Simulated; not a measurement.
# Relaxing MgZr2

All numbers below come from an electronic-structure code, DFT PBE, scalar-relativistic, plane waves, PAW. Cutoff 420 eV, Γ-centred k mesh, Gaussian smearing, no spin polarisation in the final step.

The start puts MgZr2 on the Cu2Sb structure type (P4/nmm, No. 129), with Mg in place of Sb, Zr in place of Cu, at a guessed volume.

```
Mg Zr
1.0
     4.46204    0.00000    0.00000
     0.00000    4.46204    0.00000
     0.00000    0.00000    6.80819
Mg Zr
2 4
Direct
  0.00000 0.50000 0.70000
  0.50000 0.00000 0.30000
  0.00000 0.00000 0.00000
  0.50000 0.50000 0.00000
  0.00000 0.50000 0.27000
  0.50000 0.00000 0.73000
```

Cell and atoms relax at zero pressure; the relaxation can't lower the symmetry of the start. After a coarse first stage the cell is made exact in the group found at 0.06 Å.

The zero of energy is the elements' standard structures at the same level; no fitted shifts are applied.

Q: What does it relax into?

A: It keeps P4/nmm (No. 129). The result has the Cu2Sb structure. Conventional cell: a = 4.347 Å, c = 7.655 Å. Around Mg lie 9 Zr at 3.07–3.15 Å; around Zr on Wyckoff site a (2 atoms of the primitive cell) lie 8 Zr at 3.07–3.16 Å and 4 Mg at 3.15 Å; Zr on Wyckoff site c (2 atoms of the primitive cell) has 5 Mg at 3.07–3.08 Å and 4 Zr at 3.16 Å.

```
Mg Zr
1.0
     4.34703    0.00000    0.00000
     0.00000    4.34703    0.00000
     0.00000    0.00000    7.65460
Mg Zr
2 4
Direct
  0.00000 0.50000 0.70164
  0.50000 0.00000 0.29836
  0.00000 0.00000 0.00000
  0.50000 0.50000 0.00000
  0.00000 0.50000 0.29888
  0.50000 0.00000 0.70112
```

Q: What are its volume, energy, density and gap?

A: The volume per atom is 24.11 Å³ and the density is 4.75 g/cm³. The energy over the elements is 0.28 eV/atom. The gap on the 10×10×6 mesh is 0 eV (a metal).

The final run used a 10×10×6 mesh on its 6-atom cell and 0.10 eV smearing. The k mesh leaves about 4 meV/atom of noise in metals. A structure relaxed within its symmetry needn't be a true minimum.

Cost: 3 runs of about 3.2 core-minutes in all, on Arm Neoverse V1 (shared hosts).